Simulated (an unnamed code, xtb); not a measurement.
## Loss of H2: C2H3ClF2 → C2HClF2 + H2

Species: C2H3ClF2 `FCC(F)Cl`, singlet; C2HClF2 `F/C=C(\F)Cl`, singlet; H2 (hydrogen), singlet. 

Shapes, held fixed at every level: PBE0-D4/def2-TZVP. Flexible molecules stand in one conformer, not always the lowest. Programs: unnamed code, xtb 6.7.1. The zero-point and thermal change to 298 K, harmonic and unscaled (PBE0-D4/def2-TZVP), is -28.9 kJ/mol.

Task: Estimate ΔH(298 K) of this reaction.

Result: The highest level, CCSD(T)/CBS estimate, gives ΔH(298 K) = +159.9 kJ/mol; the levels span +152.3 to +169.2. The column of differences is taken from that level and isn't an error. No measured value is set beside it here. The CBS estimate extrapolates MP2 from def2-TZVPP and def2-QZVPP and adds CCSD(T) − MP2 in the triple-zeta set, cores frozen; for H2 it overshoots the exact energy by about 1 mEh. Core time is wall time times threads, on shared x86 and Arm servers, and rough.

| level | kind | ΔH(298 K) (kJ/mol) | less CCSD(T)/CBS estimate | core time (sum over the molecules) |
| --- | --- | --- | --- | --- |
| GFN2-xTB | semi-empirical | +157.5 | -2.4 | – |
| BHLYP-D4/def2-TZVPP | global hybrid | +169.2 | +9.3 | 9.1 s |
| PBE0-D4/def2-TZVPP | global hybrid | +162.7 | +2.8 | 9.1 s |
| wB97M-V/def2-TZVPP | range-separated hybrid | +159.1 | -0.8 | 31 s |
| B2PLYP/def2-TZVPP | double hybrid | +152.3 | -7.6 | 17 s |
| MP2/def2-TZVPP | perturbation theory | +161.9 | +2.0 | – |
| CCSD/def2-SVP | coupled cluster or CI | +165.7 | +5.8 | – |
| CCSD(T)/def2-TZVPP | coupled cluster or CI | +158.2 | -1.7 | 5.7 min |
| CCSD(T)/CBS estimate | coupled cluster or CI | +159.9 | 0.0 | 6.6 min |

Timing: 24 of the runs behind this (inputs of 2 to 8 atoms), on 1 to 2 threads of Intel Xeon 6975P-C (Granite Rapids) or Intel Xeon Platinum 8259CL (Skylake/Cascade Lake), where recorded. For example: PBE0-D4/def2-TZVP vibrational analysis in the unnamed code (3 runs), 0.15 s to 2.2 min each on 2 threads. Each time covers all that its run computed. Some hosts were shared with other jobs. The unnamed code was a development build.
